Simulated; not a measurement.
Results of r²SCAN+rVV10 (PAW) for 1T (CdI2-type) TiSe2 (undistorted form, which takes a superstructure on cooling).

Settings: plane-wave cutoff 560 eV, 18×18×10 k mesh (along the axes of the cell as run), Fermi–Dirac smearing 0.05 eV, no spin polarisation, scalar-relativistic PAW data made under PBE.

Cell (relaxed at this level):

```cif
data_Se2Ti
_chemical_formula_sum 'Ti1 Se2'
_space_group_name_H-M_alt 'P 1'
_space_group_IT_number 1
_cell_length_a 3.54336
_cell_length_b 3.54336
_cell_length_c 6.07522
_cell_angle_alpha 90.000
_cell_angle_beta 90.000
_cell_angle_gamma 120.000
loop_
_space_group_symop_operation_xyz
  'x, y, z'
loop_
_atom_site_label
_atom_site_type_symbol
_atom_site_fract_x
_atom_site_fract_y
_atom_site_fract_z
_atom_site_occupancy
Ti1 Ti 0.00000 0.00000 0.00000 1
Se1 Se 0.33333 0.66667 0.25041 1
Se2 Se 0.66667 0.33333 0.74959 1
```

### Question
Estimate the bulk modulus B0 that the calculation returns.

### Answer

- bulk modulus B0: 30.0 GPa

The run finds no gap.

Note: the bulk modulus comes from volumes at which shape and atoms were relaxed.

The result took very roughly 40 core-minutes.
